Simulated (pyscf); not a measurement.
`[N][F]` [triplet] + `[F][Si]([F])([F])[F]` → `[F][N][F]` [doublet] + `[F][Si]([F])[F]` [doublet], an atom transfer (triplet surface; F–Si broken, F–N formed). PySCF, gas phase, ωB97X-D3(BJ)/def2-SVP geometries. Energies in kJ/mol from the separated reactants.

Small-basis levels: PySCF, no dispersion term, spherical d functions. AM1 to PM7: differences of heats of formation from MOPAC, which are fitted to 298 K values and so differ in kind from electronic energies by zero-point and thermal terms. GFN2-xTB: tblite. Open shells are spin-unrestricted. 

| level | barrier | reaction energy |
|---|---|---|
| HF/STO-3G | 347.0 | +289.5 |
| SVWN5/6-31G* | 306.6 | +329.5 |
| B3LYP/3-21G | 320.0 | +369.5 |
| B3LYP/LANL2DZ | 294.8 | +306.3 |
| B3LYP/6-31G* | 394.3 | +380.1 |
| B3LYP/6-311+G** | 382.4 | +358.0 |
| B3LYP/def2-SVP | 387.7 | +367.0 |
| GFN2-xTB | 369.7 | +306.5 |
| AM1 | 340.6 | +269.3 |
| PM3 | 407.3 | +369.0 |
| PM6 | 395.6 | +391.2 |
| PM7 | 346.6 | +315.7 |
| ωB97M-D3(BJ)/def2-TZVP | 444.7 | +402.2 |

Against the last row the barrier runs from -149.9 (B3LYP/LANL2DZ) to -37.5 kJ/mol (PM3). At SVWN5/6-31G*, B3LYP/3-21G, B3LYP/LANL2DZ this geometry lies under one side, so the entry may be no barrier of that level: it is a single point on another level's saddle. ωB97M-D3(BJ)/def2-TZVP has limits of its own. The same reactants have a lower saddle, for a swap of fluorine atoms that gives :N–F [triplet] + F–Si(F)(F)–F back and so no new species (barrier +320.2 kJ/mol at ωB97M-D3(BJ)/def2-TZVP, against +444.7 kJ/mol here). F–N•–F + F–Si•(F)–F also meet on a surface of lower spin, which isn't treated here. This is the saddle that the search found; another between the same sides may lie lower. The angle at the transferred F is 148°.
